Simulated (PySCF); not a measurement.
Lewis adducts of Al(H)3. Gas-phase values, no solvent. One relaxed conformer stands for each flexible species; it need not be the lowest. Strings in code marks are SMILES.

The HOMO–LUMO gap from two functionals at the same geometries (B3LYP-D3(BJ)/def2-SVP), both in PySCF: PBE-D3(BJ)/def2-TZVP and B3LYP-D3(BJ)/def2-TZVP. B3LYP has the VWN-RPA correlation part, as in Gaussian. 

| species | PBE-D3(BJ)/def2-TZVP (eV) | B3LYP-D3(BJ)/def2-TZVP (eV) |
|---|---|---|
| free Lewis acid | 4.77 | 6.42 |
| adduct with N(CH3)3 ([Al(H)3(N(CH3)3)]) | 5.67 | 7.29 |
| adduct with pyridine | 2.82 | 4.55 |
| free base S(CH3)2 (`CSC`) | 4.98 | 6.67 |

Over these rows, drawn at random from the members with no instability flagged (it was tested for open shells, ions and some series alone), PBE minus B3LYP-D3(BJ): mean -1.67 eV, from -1.73 eV to -1.62 eV.
